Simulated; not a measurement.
Job for the program: R-PBE/def2-TZVPPD on CH3F (SMILES CF) with ghost functions. Files ending in .json are basis or fitting sets from the Basis Set Exchange.

Input:
```yaml
crystal:
  periodic: [false, false, false]
  atoms:
    - {symbol: C, position_ang: [0.62799140, -0.06298572, 3.63866271]}
    - {symbol: F, position_ang: [-0.47858182, -0.78748855, 3.19062581]}
    - {symbol: H, position_ang: [1.11101951, 0.39947804, 2.77786116]}
    - {symbol: H, position_ang: [0.28125125, 0.69959983, 4.33577623]}
    - {symbol: H, position_ang: [1.31218989, -0.75088264, 4.13504854]}
basis:
  gaussian:
    orbitals: def2-TZVPPD.json
    ghost_atoms:
      - {symbol: C, position_ang: [-0.13296582, -0.10574667, 0.11218648]}
      - {symbol: C, position_ang: [0.35732020, 0.38157968, -0.86583565]}
      - {symbol: H, position_ang: [-0.55975168, -0.53367843, 0.98988141]}
      - {symbol: H, position_ang: [0.78737977, 0.81099856, -1.73748790]}
hamiltonian:
  xc: {name: PBE}
scf: {lower_state_search: off}
```

Output:

```
WARN dft: RAYON_NUM_THREADS=1 ignored (pool sized by the plan → 1); use --threads N
Functional definition: PBE
these checks for a lower state are left out or cut short: stability, starts, cluster_reference, orbital_swaps, neighbouring_geometries, increment
integrals: 0.10 GiB planned
964 factors; their error is unknown
mean field: 0.95 GiB planned
mean field evaluation 1: about -3796.2462 eV, gradient 4.2e1 eV
mean field evaluation 2: about -3793.2481 eV, gradient 5.4e1 eV
mean field evaluation 4: about -3800.0651 eV, gradient 3.4e0 eV
mean field evaluation 8: about -3800.0630 eV, gradient 4.3e-2 eV
mean field evaluation 16: about -3800.0630 eV, gradient 1.8e-6 eV
mean field -3800.06304989 eV, -139.6497413082 hartree, gradient 1.8e-6 eV, S^2 0.000000; 0 other end points of the search recorded, 0 dependent functions left out
reference -3800.06308992 eV, -139.6497427792 hartree; 9, 9 occupied and 227, 227 virtual orbitals, 964 factors
Total energy: -3800.06308992 eV, -139.6497427792 hartree
Checks for a lower state left out: stability, starts, cluster_reference, orbital_swaps, neighbouring_geometries, increment
```

The calculation finished and met its thresholds.

Cost: roughly 2.0 core-seconds.
